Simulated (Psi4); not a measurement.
# UTPSS/aug-cc-pVTZ run of [AlH3]− (SMILES [AlH3-])

Aim: the vertical ionisation energy of [AlH3]− at UTPSS/aug-cc-pVTZ, from 2 runs. 

The results are computed with Psi4 1.11.

### 1 The molecule

[AlH3]− has 4 atoms, charge -1, and is taken as a doublet. SMILES: `[AlH3-]`. Geometry: a GFN2-xTB relaxation, a rough one for these elements and not checked as a minimum.

Bond lengths: Al1–H2 1.684 Å, Al1–H3 1.685 Å, Al1–H4 1.685 Å. Angles: H2–Al1–H3 101.1°, H2–Al1–H4 101.1°, H3–Al1–H4 101.1°.

### 2 The energy at UTPSS/aug-cc-pVTZ

run.py

```python
import psi4

psi4.set_memory('1600 MB')
psi4.set_num_threads(1)
psi4.set_output_file('alh3.out', False)

geom = psi4.geometry("""
-1 2
Al
H 1 1.684043
H 1 1.685121 2 101.07175
H 1 1.684962 2 101.06986 3 -103.76603
symmetry c1
no_reorient
no_com
""")

psi4.set_options({
    'basis': 'aug-cc-pVTZ',
    'reference': 'uks',
    'puream': True,
    'e_convergence': 1e-09,
    'd_convergence': 1e-08,
    'scf_type': 'pk',
    'dft_radial_points': 99,
    'dft_spherical_points': 590,
    'maxiter': 200,
})

result, w = psi4.energy("tpss", return_wfn=True)
psi4.oeprop(w, "QUADRUPOLE", "LOWDIN_CHARGES", "MULLIKEN_CHARGES")
print(f'tpss energy: {result:.10f} Eh')
```

Launch:

```bash
python run.py
```

alh3.out:

```text
[...]
  Running in c1 symmetry.
[...]
  Nuclear repulsion =   12.860408763555887
[...]
  Multiplicity = 2
[...]
  Nalpha       = 9
  Nbeta        = 8
[...]
    Number of basis functions: 119
[...]
   @UKS iter   1:  -244.12111955707076   -3.47749e-01   2.95387e-03 DIIS/ADIIS
[...]
   @UKS iter  11:  -244.24116061721804   -2.78533e-12   1.98347e-09 DIIS
[...]
   @S^2 Observed:                7.519140998E-01
[...]
    Orbital Energies [Eh]
    ---------------------
    Alpha Occupied:
       1A    -55.411997     2A     -3.757769     3A     -2.328710
       4A     -2.325532     5A     -2.325529     6A     -0.165470
       7A     -0.050250     8A     -0.050224     9A      0.032270
    Alpha Virtual:
      10A      0.095529    11A      0.096978    12A      0.096979
      13A      0.118579    14A      0.157695    15A      0.157701
      16A      0.168462    17A      0.168462    18A      0.168750
      19A      0.179003    20A      0.179008    21A      0.190232
      22A      0.265190    23A      0.265203    24A      0.277139
      25A      0.305604    26A      0.327331    27A      0.327349
[...]
  @UKS Final Energy:  -244.24116061721804
   => Energetics <=
    Nuclear Repulsion Energy =             12.8604087635558866
    One-Electron Energy =                -367.8758719202481871
    Two-Electron Energy =                 130.6655931169358382
    DFT Exchange-Correlation Energy =     -19.8912905774615751
    Empirical Dispersion Energy =           0.0000000000000000
    VV10 Nonlocal Energy =                  0.0000000000000000
    Total Energy =                       -244.2411606172180427
[...]
 Multipole Moments:
 ------------------------------------------------------------------------------------
     Multipole            Electronic (a.u.)      Nuclear  (a.u.)        Total (a.u.)
 ------------------------------------------------------------------------------------
 L = 1.  Multiply by 2.5417464519 to convert [e a0] to [Debye]
 Dipole X            :          1.6329019           -1.4039917            0.2289102
 Dipole Y            :         -1.2814753            1.1016694           -0.1798059
 Dipole Z            :         -1.0531284            0.9064233           -0.1467051
 Magnitude           :                                                    0.3259638
 L = 2.  Multiply by 1.3450342976 to convert [e a0^2] to [Debye ang]
 Quadrupole XX       :        -29.0034866            8.7593610          -20.2441256
 Quadrupole XY       :         -2.2962583            2.6119686            0.3157104
[...]
  Mulliken Charges: (a.u.)
   Center  Symbol    Alpha    Beta     Spin     Total
       1    AL     6.99600  6.21064  0.78536 -0.20664
       2     H     0.66788  0.59633  0.07155 -0.26421
       3     H     0.66807  0.59653  0.07154 -0.26460
       4     H     0.66804  0.59650  0.07154 -0.26454
   Total alpha =  9.00000, Total beta =  8.00000, Total charge = -1.00000
  Lowdin Charges: (a.u.)
   Center  Symbol    Alpha    Beta     Spin     Total
       1    AL     6.76877  6.04295  0.72582  0.18827
       2     H     0.74393  0.65249  0.09144 -0.39642
[...]
```

On the terminal:

```text
tpss energy: -244.2411606172 Eh
```

Wall time 36 s (1 thread of Intel Xeon 6975P-C (Granite Rapids), shared host); peak memory 0.9 GiB.

### 3 Singlet neutral AlH3: energy and gradient at TPSS/aug-cc-pVTZ

calc.py

```python
import psi4

psi4.set_memory('1600 MB')
psi4.set_num_threads(1)
psi4.set_output_file('psi4.out', False)

mol = psi4.geometry("""
0 1
Al    -0.30435929     0.86048679    -0.58063725
H      0.89179955     1.42498578     2.31385626
H     -2.55133814    -1.29230811     0.09543117
H      1.96389788    -0.99316446    -1.82866907
units au
symmetry c1
no_reorient
no_com
""")

psi4.set_options({
    'basis': 'aug-cc-pVTZ',
    'puream': True,
    'e_convergence': 1e-09,
    'd_convergence': 1e-08,
    'scf_type': 'pk',
    'dft_radial_points': 99,
    'dft_spherical_points': 590,
})

E = psi4.gradient('tpss', molecule=mol)
print('gradient / Eh bohr^-1')
print(E.np.round(6))
for k, v in sorted(psi4.core.scalar_variables().items()):
    print(f'{k:45s} {v:18.10f}')
```

Launch:

```bash
python calc.py
```

psi4.out:

```text
[...]
  Running in c1 symmetry.
[...]
  Nuclear repulsion =   12.860409121465585
[...]
  Multiplicity = 1
[...]
  Nalpha       = 8
  Nbeta        = 8
[...]
    Number of basis functions: 119
[...]
   @RKS iter   1:  -244.11031563310647   -3.36945e-01   2.34486e-03 DIIS/ADIIS
[...]
   @RKS iter  10:  -244.17694636038570   -1.67404e-11   9.07554e-10 DIIS
[...]
    Orbital Energies [Eh]
    ---------------------
    Doubly Occupied:
       1A    -55.668410     2A     -4.011909     3A     -2.585841
       4A     -2.577229     5A     -2.577226     6A     -0.376188
       7A     -0.254390     8A     -0.254360
[...]
  @RKS Final Energy:  -244.17694636038570
   => Energetics <=
    Nuclear Repulsion Energy =             12.8604091214655849
    One-Electron Energy =                -364.0354405879956516
    Two-Electron Energy =                 126.6886088046781538
    DFT Exchange-Correlation Energy =     -19.6905236985337915
    Empirical Dispersion Energy =           0.0000000000000000
    VV10 Nonlocal Energy =                  0.0000000000000000
    Total Energy =                       -244.1769463603856991
[...]
 Multipole Moments:
 ------------------------------------------------------------------------------------
     Multipole            Electronic (a.u.)      Nuclear  (a.u.)        Total (a.u.)
 ------------------------------------------------------------------------------------
 L = 1.  Multiply by 2.5417464519 to convert [e a0] to [Debye]
 Dipole X            :          3.3021930           -3.6523115           -0.3501185
 Dipole Y            :         -9.3355609           10.3258415            0.9902805
 Dipole Z            :          6.2997124           -6.9676659           -0.6679535
 Magnitude           :                                                    1.2447491
[...]
  -Total Gradient:
     Atom            X                  Y                   Z
    ------   -----------------  -----------------  -----------------
       1       -0.023541214656     0.066753907974    -0.044919182353
       2        0.008974063776    -0.019771407314     0.017982097463
       3        0.003960086596    -0.023718814783     0.014882756614
       4        0.010607399485    -0.023262519898     0.012054141391
[...]
```

Standard output:

```text
gradient / Eh bohr^-1
[[-0.023541  0.066754 -0.044919]
 [ 0.008974 -0.019771  0.017982]
 [ 0.00396  -0.023719  0.014883]
 [ 0.010607 -0.023263  0.012054]]
CURRENT ENERGY                                   -244.1769463604
CURRENT REFERENCE ENERGY                         -244.1769463604
DD SOLVATION ENERGY                                 0.0000000000
DFT FUNCTIONAL TOTAL ENERGY                      -244.1769463604
DFT TOTAL ENERGY                                 -244.1769463604
DFT VV10 ENERGY                                     0.0000000000
DFT XC ENERGY                                     -19.6905236985
GRID ELECTRONS ALPHA                                7.9999995431
GRID ELECTRONS BETA                                 7.9999995431
GRID ELECTRONS TOTAL                               15.9999990862
NUCLEAR REPULSION ENERGY                           12.8604091215
ONE-ELECTRON ENERGY                              -364.0354405880
PCM POLARIZATION ENERGY                             0.0000000000
PE ENERGY                                           0.0000000000
SCF ITERATION ENERGY                             -244.1769463604
SCF ITERATIONS                                     10.0000000000
SCF TOTAL ENERGY                                 -244.1769463604
TWO-ELECTRON ENERGY                               126.6886088047
XC GRID RADIAL POINTS                              99.0000000000
XC GRID SPHERICAL POINTS                          590.0000000000
XC GRID TOTAL POINTS                           228073.0000000000
```

It took 32 s on 1 thread of Intel Xeon 6975P-C (Granite Rapids), shared host; peak memory 0.91 GiB.

### 4 Results

At UTPSS/aug-cc-pVTZ:

| quantity | value |
| --- | --- |
| doublet [AlH3]−: total energy | -244.24116 Eh |
| doublet [AlH3]−: HOMO energy (highest over α and β) | 0.88 eV |
| doublet [AlH3]−: LUMO energy (lowest over α and β) | 1.98 eV |
| doublet [AlH3]−: ⟨S²⟩ | 0.752 |
| singlet neutral AlH3: total energy | -244.17695 Eh |
| singlet neutral AlH3: dipole moment | 3.16 D |
| singlet neutral AlH3: HOMO energy | -6.92 eV |
| singlet neutral AlH3: LUMO energy | -4.12 eV |
| singlet neutral AlH3: HOMO–LUMO gap | 2.80 eV |
| singlet neutral AlH3: largest force on an atom | 4.311 eV/Å |
| vertical ionisation energy (to the singlet neutral) | 1.747 eV |

In words: The vertical ionisation energy comes to 1.75 eV (169 kJ/mol). Only the singlet of the ionised species was computed; a triplet could lie lower. The HOMO (doublet [AlH3]−) lies at positive energy, 0.88 eV, as semi-local functionals often give for anions; only total energies tell whether the electron is bound.
